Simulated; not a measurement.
Input (SVWN5/def2-TZVP):

Input:
```yaml
crystal:
  periodic: [false, false, false]
  atoms:
    - {symbol: B, position_ang: [-0.03580429, 0.45746409, -0.00863950]}
    - {symbol: F, position_ang: [1.14355334, -0.12987564, 0.01306481]}
    - {symbol: F, position_ang: [-1.10939606, -0.30654481, -0.00482273]}
    - {symbol: H, position_ang: [-0.12839400, 1.64046361, -0.03098121]}
basis:
  gaussian:
    orbitals: def2-TZVP
hamiltonian:
  xc: {name: SVWN5}
relax: {f_tol: 0.003, max_steps: 100}
```

End of the output:

```
integrals: 0.02 GiB planned
525 factors; their error is unknown
mean field: 0.20 GiB planned
mean field evaluation 16: about -6089.8547 eV, gradient 6.8e-4 eV
mean field -6089.84847471 eV, -223.7978035982 hartree, gradient 1.4e-5 eV, S^2 0.000000; 0 other end points of the search recorded, 0 dependent functions left out
the calculation of the forces begins
reference -6089.84850596 eV, -223.7978047464 hartree; 12, 12 occupied and 87, 87 virtual orbitals, 525 factors
relax step   2: F+E_penalty+E_count = -6089.84847471 eV  Δ(F+E_penalty+E_count) = -4.324e-3 eV  max|allowed force component| = 2.228e-1 eV/Å  Δτ_max = 0.0074 Å  (26 SCF iters, accepted)
these checks for a lower state are left out or cut short: starts, cluster_reference, orbital_swaps, neighbouring_geometries, increment
integrals: 0.02 GiB planned
525 factors; their error is unknown
mean field: 0.20 GiB planned
mean field -6089.84912946 eV, -223.7978276595 hartree, gradient 1.4e-5 eV, S^2 0.000000; 0 other end points of the search recorded, 0 dependent functions left out
the calculation of the forces begins
reference -6089.84916073 eV, -223.7978288086 hartree; 12, 12 occupied and 87, 87 virtual orbitals, 525 factors
relax step   3: F+E_penalty+E_count = -6089.84912946 eV  Δ(F+E_penalty+E_count) = -6.547e-4 eV  max|allowed force component| = 3.628e-3 eV/Å  Δτ_max = 0.0031 Å  (26 SCF iters, accepted)
these checks for a lower state are left out or cut short: starts, cluster_reference, orbital_swaps, neighbouring_geometries, increment
integrals: 0.02 GiB planned
525 factors; their error is unknown
mean field: 0.20 GiB planned
mean field evaluation 32: about -6089.8491 eV, gradient 1.1e-2 eV
mean field -6089.84913011 eV, -223.7978276835 hartree, gradient 2.1e-6 eV, S^2 0.000000; 0 other end points of the search recorded, 0 dependent functions left out
the calculation of the forces begins
reference -6089.84916138 eV, -223.7978288327 hartree; 12, 12 occupied and 87, 87 virtual orbitals, 525 factors
relax step   4: F+E_penalty+E_count = -6089.84913011 eV  Δ(F+E_penalty+E_count) = -6.537e-7 eV  max|allowed force component| = 1.697e-3 eV/Å  Δτ_max = 0.0001 Å  (18 SCF iters, accepted)
these checks for a lower state are left out or cut short: starts, cluster_reference, orbital_swaps, neighbouring_geometries, increment
integrals: 0.02 GiB planned
525 factors; their error is unknown
mean field: 0.20 GiB planned
mean field -6089.84913018 eV, -223.7978276860 hartree, gradient 4.9e-6 eV, S^2 0.000000; 0 other end points of the search recorded, 0 dependent functions left out
the calculation of the forces begins
reference -6089.84916145 eV, -223.7978288351 hartree; 12, 12 occupied and 87, 87 virtual orbitals, 525 factors
relax step   5: F+E_penalty+E_count = -6089.84913018 eV  Δ(F+E_penalty+E_count) = -6.574e-8 eV  max|allowed force component| = 7.215e-4 eV/Å  Δτ_max = 0.0000 Å  (17 SCF iters, accepted)
integrals: 0.02 GiB planned
525 factors; their error is unknown
mean field: 0.20 GiB planned
mean field -6089.84913018 eV, -223.7978276860 hartree, gradient 6.0e-6 eV, S^2 0.000000; 1 other end points of the search recorded, 0 dependent functions left out
the calculation of the forces begins
reference -6089.84916144 eV, -223.7978288351 hartree; 12, 12 occupied and 87, 87 virtual orbitals, 525 factors
Total energy: -6089.84916144 eV, -223.7978288351 hartree
Atom 0 at    -0.035460     0.453067    -0.008556 Å, force     0.000056    -0.000722     0.000014 eV/Å
Atom 1 at     1.136690    -0.133518     0.013067 Å, force    -0.000074     0.000426    -0.000008 eV/Å
Atom 2 at    -1.102050    -0.309073    -0.004708 Å, force     0.000007     0.000432    -0.000008 eV/Å
Atom 3 at    -0.129221     1.651032    -0.031181 Å, force     0.000011    -0.000137     0.000003 eV/Å
Dipole moment:    -0.012885     0.164635    -0.003109 e Å
```
